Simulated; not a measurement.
Cohesive energy of 1T (CdI2-type) TiTe₂ at several levels of theory

No measured value is used here.

```json
[
 {"level (code)": "LDA", "value (eV/atom)": "5.07", "cell (Å³/atom)": "24.59"},
 {"level (code)": "BLYP", "value (eV/atom)": "3.53", "cell (Å³/atom)": "50.50"},
 {"level (code)": "PBE", "value (eV/atom)": "4.07", "cell (Å³/atom)": "28.48"},
 {"level (code)": "RPBE", "value (eV/atom)": "3.66", "cell (Å³/atom)": "38.25"},
 {"level (code)": "PBE-D3(BJ)", "value (eV/atom)": "4.57", "cell (Å³/atom)": "25.19"},
 {"level (code)": "PBE-D4", "value (eV/atom)": "4.49", "cell (Å³/atom)": "25.73"},
 {"level (code)": "PBEsol-D3(BJ)", "value (eV/atom)": "5.06", "cell (Å³/atom)": "23.53"},
 {"level (code)": "rVV10", "value (eV/atom)": "4.37", "cell (Å³/atom)": "27.98"},
 {"level (code)": "r²SCAN-D4", "value (eV/atom)": "4.03", "cell (Å³/atom)": "27.68"},
 {"level (code)": "r²SCAN+rVV10", "value (eV/atom)": "4.14", "cell (Å³/atom)": "27.31"},
 {"level (code)": "HSE06", "value (eV/atom)": "3.70", "cell (Å³/atom)": "29.27"},
 {"level (code)": "PBE0", "value (eV/atom)": "3.69", "cell (Å³/atom)": "29.11"}
]
```

Free atoms are spin-polarised, in the lowest state found; at levels without +SOC their spin–orbit coupling is left out.  Density-functional levels without +SOC have no spin–orbit coupling, which shifts binding energies of heavy elements. LDA: LDA has no dispersion term either, though it tends to give short spacings of layers, chains or molecules. BLYP, HSE06, PBE0: the free atom's electronic state is in doubt. BLYP, PBE, RPBE, HSE06, PBE0: the cell comes from a level without a dispersion term, which matters for the spacing of layers, chains or molecules. BLYP, PBE, RPBE, HSE06, PBE0: the relaxed cell lies over 5 % above the published volume, where the minimum can be shallow. Under BLYP and RPBE the layers drift far apart (c = 11.47 and 9.13 Å, against 6.38 Å under PBE-D3(BJ)), so these two cells are no meaningful equilibrium volumes. Each level is taken at its own relaxed cell. Cutoffs and k meshes differ between the levels. The program's density-functional and Hartree–Fock values are scalar-relativistic unless marked +SOC, with PAW data made under PBE.

The program is an electronic-structure code.
